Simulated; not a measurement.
By single points with B3LYP-D3(BJ)/def2-TZVP it is the lowest of the spin states computed. This state lies 0.07 eV below the relaxed state of multiplicity 1.

B3LYP has the VWN-RPA correlation part, as in Gaussian. 

Cartesian coordinates (Å):
```xyz
19

Co     0.0000    -0.0001     0.0001
O      2.0212    -0.0306     0.0183
H      2.6225     0.7343     0.1469
H      2.5936    -0.8009    -0.1866
O      0.0192     2.0212    -0.0311
H      0.1497     2.6227     0.7332
H     -0.1865     2.5933    -0.8014
O     -0.0303     0.0200     2.0214
H      0.7342     0.1504     2.6227
H     -0.8004    -0.1852     2.5939
O     -2.0212     0.0303    -0.0185
H     -2.5937     0.8007     0.1858
H     -2.6223    -0.7345    -0.1477
O     -0.0192    -2.0213     0.0313
H      0.1865    -2.5936     0.8015
H     -0.1500    -2.6228    -0.7330
O      0.0304    -0.0198    -2.0212
H      0.8007     0.1855    -2.5935
H     -0.7342    -0.1496    -2.6225
```
Charge +3, spin multiplicity 5.

Question: Give the charge on the central atom (Mulliken), highest occupied spin orbital and total energy at the level B3LYP-D3(BJ)/def2-TZVP // r2SCAN-D4/def2-SVP.

Answer: 
- charge on the central atom (Mulliken) = 0.91 e
- highest occupied spin orbital = -22.87 eV
- total energy = -50083.03 eV
